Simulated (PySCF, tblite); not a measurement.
# N3H10+, an ion with solvent molecules as drawn: NMR shifts, interaction energy, spin-spin couplings and core binding energies, part 3 of 4

tblite 0.8.0 and PySCF 2.14.0. Atoms count from 0, parts from 1. Earlier steps stand in the parts before.

## Step 7: Counterpoise and decomposition: MP2/def2-TZVPD

Job settings and geometry (Å):

```
{"job": {"kind": "inter", "xc": "MP2", "basis": "def2-TZVPD"}, "charge": 1, "multiplicity": 1, "parts": [{"atoms": "0-4", "charge": 1, "multiplicity": 1}, {"atoms": "5-8", "charge": 0, "multiplicity": 1}, {"atoms": "9-12", "charge": 0, "multiplicity": 1}]}
N     -0.161432     0.282423     0.030564
H     -1.010853    -0.260070     0.155837
H     -0.460859     1.220361    -0.219239
H      0.265470     0.358190     0.948862
H      0.878814    -0.392463    -1.132035
N      1.535416    -0.826895    -1.871594
H      2.306141    -0.189972    -2.058667
H      1.022676    -0.964409    -2.739314
H      1.924148    -1.773511    -1.531101
N      2.530318    -3.273737    -0.993982
H      3.164623    -3.694628    -1.666630
H      1.797408    -3.957949    -0.831747
H      3.049135    -3.202689    -0.123705
```

Level: MP2/def2-TZVPD interaction energy, counterpoise and uncorrected, gas phase.

The program printed:

```text
part 1, own basis, geometry of the cluster
final grid: 32480 points
cycle   1  E = -56.3991911200  dE =  5.095e-02  |g| = 2.969e-01  |ddm| = 1.151e+00
cycle   2  E = -56.4233328364  dE = -2.414e-02  |g| = 1.662e-01  |ddm| = 2.711e-01
cycle   3  E = -56.4290226779  dE = -5.690e-03  |g| = 3.554e-02  |ddm| = 9.747e-02
cycle   4  E = -56.4294847426  dE = -4.621e-04  |g| = 7.298e-03  |ddm| = 3.771e-02
cycle   5  E = -56.4295065305  dE = -2.179e-05  |g| = 1.030e-03  |ddm| = 7.855e-03
cycle   6  E = -56.4295073028  dE = -7.723e-07  |g| = 1.922e-04  |ddm| = 2.487e-03
cycle   7  E = -56.4295073274  dE = -2.464e-08  |g| = 4.116e-05  |ddm| = 3.183e-04
cycle   8  E = -56.4295073285  dE = -1.020e-09  |g| = 6.726e-06  |ddm| = 7.914e-05
cycle   9  E = -56.4295073285  dE = -2.302e-11  |g| = 6.607e-07  |ddm| = 1.958e-05
converged SCF energy = -56.4295073285

part 2, own basis, geometry of the cluster
final grid: 27112 points
cycle   1  E = -56.2014898708  dE = -2.205e-01  |g| = 2.231e-01  |ddm| = 1.065e+00
cycle   2  E = -56.2129297358  dE = -1.144e-02  |g| = 7.455e-02  |ddm| = 1.343e-01
cycle   3  E = -56.2140500693  dE = -1.120e-03  |g| = 2.487e-02  |ddm| = 3.928e-02
cycle   4  E = -56.2142132689  dE = -1.632e-04  |g| = 5.226e-03  |ddm| = 1.708e-02
cycle   5  E = -56.2142275027  dE = -1.423e-05  |g| = 1.145e-03  |ddm| = 6.902e-03
cycle   6  E = -56.2142288131  dE = -1.310e-06  |g| = 3.186e-04  |ddm| = 3.189e-03
cycle   7  E = -56.2142289272  dE = -1.140e-07  |g| = 5.325e-05  |ddm| = 1.029e-03
cycle   8  E = -56.2142289296  dE = -2.432e-09  |g| = 5.856e-06  |ddm| = 1.140e-04
cycle   9  E = -56.2142289296  dE = -2.488e-11  |g| = 1.151e-06  |ddm| = 2.251e-05
converged SCF energy = -56.2142289296

part 3, own basis, geometry of the cluster
final grid: 27112 points
cycle   1  E = -56.2056143973  dE = -1.596e-01  |g| = 2.313e-01  |ddm| = 1.073e+00
cycle   2  E = -56.2177977260  dE = -1.218e-02  |g| = 7.838e-02  |ddm| = 1.414e-01
cycle   3  E = -56.2190155174  dE = -1.218e-03  |g| = 2.448e-02  |ddm| = 4.072e-02
cycle   4  E = -56.2191759592  dE = -1.604e-04  |g| = 5.332e-03  |ddm| = 1.753e-02
cycle   5  E = -56.2191908231  dE = -1.486e-05  |g| = 1.142e-03  |ddm| = 7.293e-03
cycle   6  E = -56.2191921150  dE = -1.292e-06  |g| = 2.977e-04  |ddm| = 3.321e-03
cycle   7  E = -56.2191922111  dE = -9.616e-08  |g| = 4.929e-05  |ddm| = 9.567e-04
cycle   8  E = -56.2191922131  dE = -2.005e-09  |g| = 4.461e-06  |ddm| = 1.048e-04
cycle   9  E = -56.2191922132  dE = -1.302e-11  |g| = 5.653e-07  |ddm| = 2.257e-05
converged SCF energy = -56.2191922132

part 1, own basis, relaxed alone
final grid: 32480 points
cycle   1  E = -56.5258893986  dE =  2.782e-01  |g| = 3.445e-01  |ddm| = 1.174e+00
cycle   2  E = -56.5574038035  dE = -3.151e-02  |g| = 1.747e-01  |ddm| = 2.533e-01
cycle   3  E = -56.5626566895  dE = -5.253e-03  |g| = 2.476e-02  |ddm| = 1.061e-01
cycle   4  E = -56.5628885300  dE = -2.318e-04  |g| = 4.315e-03  |ddm| = 3.867e-02
cycle   5  E = -56.5628953948  dE = -6.865e-06  |g| = 5.230e-04  |ddm| = 3.722e-03
cycle   6  E = -56.5628955451  dE = -1.503e-07  |g| = 5.213e-05  |ddm| = 1.906e-03
cycle   7  E = -56.5628955463  dE = -1.195e-09  |g| = 3.609e-06  |ddm| = 2.596e-04
cycle   8  E = -56.5628955463  dE = -4.974e-12  |g| = 3.229e-07  |ddm| = 7.231e-06
converged SCF energy = -56.5628955463

part 2, own basis, relaxed alone
final grid: 27112 points
cycle   1  E = -56.2060033138  dE = -1.537e-01  |g| = 2.307e-01  |ddm| = 1.075e+00
cycle   2  E = -56.2180668403  dE = -1.206e-02  |g| = 7.855e-02  |ddm| = 1.414e-01
cycle   3  E = -56.2192878921  dE = -1.221e-03  |g| = 2.440e-02  |ddm| = 4.035e-02
cycle   4  E = -56.2194471202  dE = -1.592e-04  |g| = 5.223e-03  |ddm| = 1.756e-02
cycle   5  E = -56.2194612181  dE = -1.410e-05  |g| = 1.107e-03  |ddm| = 7.240e-03
cycle   6  E = -56.2194624218  dE = -1.204e-06  |g| = 2.897e-04  |ddm| = 3.292e-03
cycle   7  E = -56.2194625139  dE = -9.203e-08  |g| = 4.924e-05  |ddm| = 9.772e-04
cycle   8  E = -56.2194625159  dE = -2.054e-09  |g| = 4.527e-06  |ddm| = 1.078e-04
cycle   9  E = -56.2194625159  dE = -1.359e-11  |g| = 5.837e-07  |ddm| = 2.267e-05
converged SCF energy = -56.2194625159

part 3, own basis, relaxed alone: E = -56.2194625159 (as before)

cluster
final grid: 9392 points
cycle   1  E = -169.0326081488  dE = -2.304e-01  |g| = 2.183e-01  |ddm| = 1.429e+00
cycle   2  E = -169.0565363789  dE = -2.393e-02  |g| = 8.354e-02  |ddm| = 4.750e-01
cycle   3  E = -169.0606854727  dE = -4.149e-03  |g| = 3.162e-02  |ddm| = 2.940e-01
cycle   4  E = -169.0611502695  dE = -4.648e-04  |g| = 8.075e-03  |ddm| = 1.037e-01
cycle   5  E = -169.0611770761  dE = -2.681e-05  |g| = 1.937e-03  |ddm| = 2.393e-02
cycle   6  E = -169.0611790916  dE = -2.015e-06  |g| = 4.524e-04  |ddm| = 4.031e-03
cycle   7  E = -169.0611791830  dE = -9.147e-08  |g| = 1.642e-04  |ddm| = 1.412e-03
cycle   8  E = -169.0611791942  dE = -1.114e-08  |g| = 2.955e-05  |ddm| = 6.259e-04
cycle   9  E = -169.0611791947  dE = -5.493e-10  |g| = 5.835e-06  |ddm| = 1.237e-04
converged SCF energy = -169.0611791947

part 1 in the basis of the cluster
final grid: 9392 points
cycle   1  E = -56.4296646290  dE = -1.657e-04  |g| = 2.686e-03  |ddm| = 7.333e-01
cycle   2  E = -56.4296671326  dE = -2.504e-06  |g| = 3.745e-04  |ddm| = 1.144e-01
cycle   3  E = -56.4296671961  dE = -6.353e-08  |g| = 2.783e-05  |ddm| = 1.793e-02
cycle   4  E = -56.4296671964  dE = -3.375e-10  |g| = 8.769e-06  |ddm| = 3.526e-04
converged SCF energy = -56.4296671964

part 2 in the basis of the cluster
final grid: 9392 points
cycle   1  E = -56.2145436763  dE = -3.139e-04  |g| = 4.403e-03  |ddm| = 1.065e+00
cycle   2  E = -56.2145543692  dE = -1.069e-05  |g| = 9.064e-04  |ddm| = 1.982e-01
cycle   3  E = -56.2145549881  dE = -6.189e-07  |g| = 1.730e-04  |ddm| = 4.062e-02
cycle   4  E = -56.2145550013  dE = -1.322e-08  |g| = 7.049e-05  |ddm| = 1.220e-03
cycle   5  E = -56.2145550039  dE = -2.614e-09  |g| = 1.799e-05  |ddm| = 4.718e-04
cycle   6  E = -56.2145550042  dE = -2.710e-10  |g| = 2.519e-06  |ddm| = 5.189e-05
converged SCF energy = -56.2145550042

part 3 in the basis of the cluster
final grid: 9392 points
cycle   1  E = -56.2194097182  dE = -2.172e-04  |g| = 3.673e-03  |ddm| = 4.870e-01
cycle   2  E = -56.2194178393  dE = -8.121e-06  |g| = 7.653e-04  |ddm| = 9.475e-02
cycle   3  E = -56.2194183102  dE = -4.709e-07  |g| = 1.403e-04  |ddm| = 2.390e-02
cycle   4  E = -56.2194183190  dE = -8.804e-09  |g| = 5.481e-05  |ddm| = 1.034e-03
cycle   5  E = -56.2194183207  dE = -1.743e-09  |g| = 1.362e-05  |ddm| = 3.666e-04
cycle   6  E = -56.2194183208  dE = -1.489e-10  |g| = 1.885e-06  |ddm| = 4.146e-05
converged SCF energy = -56.2194183208

Interaction energy (kcal/mol)
  counterpoise     -119.681
  uncorrected      -122.284
  dispersion part     0.000
  deformation        75.837
  binding           -43.844

Decomposition of the uncorrected value (kcal/mol)
  electrostatic     -88.059
  Pauli             126.157
  orbital          -162.507
  dispersion          0.000
  correlation         2.124

Charge of each part in the cluster: 0.663 0.236 0.101
```

It took 9.4 s on 1 thread of Arm Neoverse N1, shared host; peak memory 0.45 GiB.

In short: -119.7 kcal/mol with counterpoise, basis-set superposition error 2.60.

At this geometry H4 has moved to N5 of another part (1.08 Å), so this energy is mostly that of cutting a chemical bond between strained fragments, not an intermolecular interaction.

## Step 8: J couplings: B3LYP/pcJ-1

Same as in step 7 but for these lines:

```diff
@@ -1,2 +1,2 @@
-{"job": {"kind": "inter", "xc": "MP2", "basis": "def2-TZVPD"}, "charge": 1, "multiplicity": 1, "parts": [{"atoms": "0-4", "charge": 1, "multiplicity": 1}, {"atoms": "5-8", "charge": 0, "multiplicity": 1}, {"atoms": "9-12", "charge": 0, "multiplicity": 1}]}
+{"job": {"kind": "j", "xc": "B3LYP", "basis": "pcJ-1"}, "charge": 1, "multiplicity": 1, "parts": [{"atoms": "0-4", "charge": 1, "multiplicity": 1}, {"atoms": "5-8", "charge": 0, "multiplicity": 1}, {"atoms": "9-12", "charge": 0, "multiplicity": 1}]}
 N     -0.161432     0.282423     0.030564
```

Level: B3LYP/pcJ-1 indirect spin-spin coupling, non-relativistic, gas phase.

The program printed:

```text
coarse grid: 9392 points
cycle   1  E = -170.0667123895  dE = -1.768e-03  |g| = 4.757e-01  |ddm| = 2.119e+00
cycle   2  E = -170.0319345845  dE =  3.478e-02  |g| = 6.301e-01  |ddm| = 6.801e-01
cycle   3  E = -170.1114571990  dE = -7.952e-02  |g| = 4.360e-02  |ddm| = 4.013e-01
cycle   4  E = -170.1116430592  dE = -1.859e-04  |g| = 2.934e-02  |ddm| = 3.811e-02
cycle   5  E = -170.1118065024  dE = -1.634e-04  |g| = 2.685e-03  |ddm| = 1.653e-02
cycle   6  E = -170.1118078478  dE = -1.345e-06  |g| = 3.137e-04  |ddm| = 1.787e-03
final grid: 86696 points
cycle   7  E = -170.1203028411  dE = -5.181e-05  |g| = 8.131e-03  |ddm| = 1.220e-02
cycle   8  E = -170.1202933446  dE =  9.496e-06  |g| = 1.093e-02  |ddm| = 1.019e-02
cycle   9  E = -170.1203160501  dE = -2.271e-05  |g| = 4.349e-04  |ddm| = 5.675e-03
cycle  10  E = -170.1203160513  dE = -1.167e-09  |g| = 4.323e-04  |ddm| = 4.940e-04
cycle  11  E = -170.1203160872  dE = -3.596e-08  |g| = 1.128e-05  |ddm| = 2.415e-04
cycle  12  E = -170.1203160873  dE = -2.689e-11  |g| = 3.654e-06  |ddm| = 1.159e-05
converged SCF energy = -170.1203160873

Indirect spin-spin couplings (Hz)
  i      j    bonds     total        FC       PSO       DSO        SD
  0 N    1 H    1    -66.393   -63.352    -2.797    -0.101    -0.143
  0 N    2 H    1    -66.491   -63.472    -2.778    -0.099    -0.142
  0 N    3 H    1    -66.491   -63.451    -2.795    -0.101    -0.143
  0 N    4 H   99      2.066     2.204     0.559    -0.356    -0.342
  0 N    5 N   99      9.978     9.964    -0.094     0.003     0.105
  0 N    6 H   99      0.756     0.758    -0.033     0.063    -0.032
  0 N    7 H   99      0.776     0.777    -0.032     0.062    -0.030
  0 N    8 H   99      0.663     0.665    -0.015     0.036    -0.022
  0 N    9 N   99      0.161     0.164    -0.002     0.000    -0.000
  1 H    2 H    2    -13.459   -13.681     5.169    -4.948         -
  1 H    3 H    2    -13.250   -13.479     5.192    -4.962         -
  1 H    5 N   99      0.648     0.655    -0.049     0.078    -0.036
  2 H    5 N   99      0.607     0.629    -0.058     0.080    -0.044
  3 H    5 N   99      0.630     0.636    -0.049     0.080    -0.037
  4 H    5 N    1    -67.681   -66.626    -0.837    -0.204    -0.014
  4 H    6 H    2    -11.321   -11.271     4.143    -4.192         -
  4 H    7 H    2    -11.428   -11.378     4.122    -4.172         -
  4 H    8 H    2     -9.484    -9.526     3.401    -3.359         -
  4 H    9 N   99      0.652     0.654    -0.015     0.036    -0.022
  5 N    6 H    1    -72.915   -70.390    -2.367    -0.138    -0.020
  5 N    7 H    1    -72.766   -70.238    -2.371    -0.138    -0.019
  5 N    8 H    1    -67.988   -66.920    -0.849    -0.203    -0.016
  5 N    9 N   99      9.902     9.888    -0.093     0.003     0.104
  5 N   10 H   99      0.603     0.626    -0.058     0.080    -0.044
  5 N   11 H   99      0.640     0.646    -0.049     0.078    -0.036
  5 N   12 H   99      0.624     0.631    -0.049     0.079    -0.037
  6 H    7 H    2    -13.519   -13.624     5.180    -5.075         -
  6 H    8 H    2    -11.356   -11.307     4.162    -4.211         -
  6 H    9 N   99      0.748     0.749    -0.033     0.063    -0.032
  7 H    8 H    2    -11.444   -11.395     4.145    -4.193         -
  7 H    9 N   99      0.766     0.766    -0.032     0.062    -0.030
  8 H    9 N   99      2.135     2.275     0.558    -0.355    -0.342
  9 N   10 H    1    -66.466   -63.446    -2.779    -0.099    -0.142
  9 N   11 H    1    -66.339   -63.295    -2.800    -0.101    -0.143
  9 N   12 H    1    -66.401   -63.359    -2.798    -0.101    -0.143

== part 1 alone, relaxed ==
coarse grid: 3544 points
cycle   1  E = -56.8999708782  dE =  2.317e-01  |g| = 1.192e-01  |ddm| = 1.240e+00
cycle   2  E = -56.9040783725  dE = -4.107e-03  |g| = 2.191e-02  |ddm| = 1.573e-01
cycle   3  E = -56.9040796393  dE = -1.267e-06  |g| = 1.855e-02  |ddm| = 1.400e-02
cycle   4  E = -56.9041417221  dE = -6.208e-05  |g| = 2.432e-03  |ddm| = 8.443e-03
cycle   5  E = -56.9041428695  dE = -1.147e-06  |g| = 8.809e-05  |ddm| = 1.073e-03
final grid: 32480 points
cycle   6  E = -56.9061210536  dE = -1.591e-05  |g| = 5.976e-03  |ddm| = 7.096e-03
cycle   7  E = -56.9061167406  dE =  4.313e-06  |g| = 7.806e-03  |ddm| = 5.615e-03
cycle   8  E = -56.9061279694  dE = -1.123e-05  |g| = 1.035e-04  |ddm| = 3.078e-03
cycle   9  E = -56.9061279713  dE = -1.945e-09  |g| = 3.475e-06  |ddm| = 4.224e-05
cycle  10  E = -56.9061279713  dE = -1.961e-12  |g| = 1.070e-06  |ddm| = 2.795e-06
converged SCF energy = -56.9061279713

Indirect spin-spin couplings (Hz)
  i      j    bonds     total        FC       PSO       DSO        SD
  0 N    1 H    1    -81.004   -79.242    -1.696    -0.060    -0.006
  0 N    2 H    1    -81.001   -79.238    -1.696    -0.060    -0.006
  0 N    3 H    1    -81.002   -79.240    -1.696    -0.060    -0.006
  0 N    4 H    1    -81.003   -79.240    -1.696    -0.060    -0.006
  1 H    2 H    2    -13.383   -13.597     5.343    -5.596     0.467
  1 H    3 H    2    -13.382   -13.596     5.343    -5.596     0.467
  1 H    4 H    2    -13.383   -13.598     5.343    -5.596     0.467
  2 H    4 H    2    -13.384   -13.598     5.343    -5.596     0.467
  3 H    4 H    2    -13.382   -13.597     5.343    -5.596     0.467

== part 2 alone, relaxed ==
coarse grid: 2928 points
cycle   1  E = -56.5227342655  dE = -7.986e-02  |g| = 4.129e-01  |ddm| = 1.173e+00
cycle   2  E = -56.4938970994  dE =  2.884e-02  |g| = 5.631e-01  |ddm| = 5.549e-01
cycle   3  E = -56.5589071597  dE = -6.501e-02  |g| = 1.966e-02  |ddm| = 3.146e-01
cycle   4  E = -56.5589711907  dE = -6.403e-05  |g| = 3.565e-03  |ddm| = 1.450e-02
cycle   5  E = -56.5589733153  dE = -2.125e-06  |g| = 1.794e-04  |ddm| = 1.942e-03
final grid: 27112 points
cycle   6  E = -56.5633071859  dE = -1.135e-05  |g| = 4.499e-03  |ddm| = 5.612e-03
cycle   7  E = -56.5633034042  dE =  3.782e-06  |g| = 6.370e-03  |ddm| = 5.598e-03
cycle   8  E = -56.5633112410  dE = -7.837e-06  |g| = 7.288e-05  |ddm| = 3.207e-03
cycle   9  E = -56.5633112420  dE = -9.283e-10  |g| = 7.120e-06  |ddm| = 3.644e-05
converged SCF energy = -56.5633112420

Indirect spin-spin couplings (Hz)
  i      j    bonds     total        FC       PSO       DSO        SD
  0 N    1 H    1    -61.799   -58.309    -3.183    -0.076    -0.231
  0 N    2 H    1    -61.800   -58.310    -3.183    -0.076    -0.231
  0 N    3 H    1    -61.800   -58.310    -3.183    -0.076    -0.231
  1 H    2 H    2    -10.192   -11.158     5.737    -5.256     0.484
  1 H    3 H    2    -10.192   -11.158     5.737    -5.256     0.484
  2 H    3 H    2    -10.192   -11.157     5.737    -5.256     0.484

== part 3 alone, relaxed ==
coarse grid: 2928 points
cycle   1  E = -56.5227342655  dE = -7.986e-02  |g| = 4.129e-01  |ddm| = 1.173e+00
cycle   2  E = -56.4938970994  dE =  2.884e-02  |g| = 5.631e-01  |ddm| = 5.549e-01
cycle   3  E = -56.5589071597  dE = -6.501e-02  |g| = 1.966e-02  |ddm| = 3.146e-01
cycle   4  E = -56.5589711907  dE = -6.403e-05  |g| = 3.565e-03  |ddm| = 1.450e-02
cycle   5  E = -56.5589733153  dE = -2.125e-06  |g| = 1.794e-04  |ddm| = 1.942e-03
final grid: 27112 points
cycle   6  E = -56.5633071859  dE = -1.135e-05  |g| = 4.499e-03  |ddm| = 5.612e-03
cycle   7  E = -56.5633034042  dE =  3.782e-06  |g| = 6.370e-03  |ddm| = 5.598e-03
cycle   8  E = -56.5633112410  dE = -7.837e-06  |g| = 7.288e-05  |ddm| = 3.207e-03
cycle   9  E = -56.5633112420  dE = -9.283e-10  |g| = 7.120e-06  |ddm| = 3.644e-05
converged SCF energy = -56.5633112420

Indirect spin-spin couplings (Hz)
  i      j    bonds     total        FC       PSO       DSO        SD
  0 N    1 H    1    -61.797   -58.308    -3.183    -0.076    -0.231
  0 N    2 H    1    -61.798   -58.309    -3.183    -0.076    -0.231
  0 N    3 H    1    -61.798   -58.309    -3.183    -0.076    -0.231
```

Run time: 26 s. Hardware: 1 thread of Arm Neoverse N1, shared host; peak memory 0.75 GiB.

A choice of the couplings up to four bonds, sorted by the number of bonds; isotopes 1H, 15N:

```
  pair  bonds  J (Hz)  Fermi contact (Hz)
 N5–H6      1   -72.9               -70.4
 N5–H7      1   -72.8               -70.2
 N5–H8      1   -68.0               -66.9
 H4–N5      1   -67.7               -66.6
 N0–H2      1   -66.5               -63.5
 N0–H3      1   -66.5               -63.5
N9–H10      1   -66.5               -63.4
N9–H12      1   -66.4               -63.4
 N0–H1      1   -66.4               -63.4
 H6–H7      2   -13.5               -13.6
 H1–H2      2   -13.5               -13.7
 H1–H3      2   -13.2               -13.5
 H7–H8      2   -11.4               -11.4
 H4–H7      2   -11.4               -11.4
 H6–H8      2   -11.4               -11.3
 H4–H6      2   -11.3               -11.3
 H4–H8      2    -9.5                -9.5
```

The spin-dipole term was solved for some atoms only; pairs without it lack that part.

Quadrupole couplings from the field gradients of the same density:

```
atom  isotope  eQq/h (MHz)     η
  N9      14N       -3.733  0.01
  N0      14N       -3.727  0.01
  N5      14N       -1.493  0.87
```

(Part 3 of 4 ends here.)
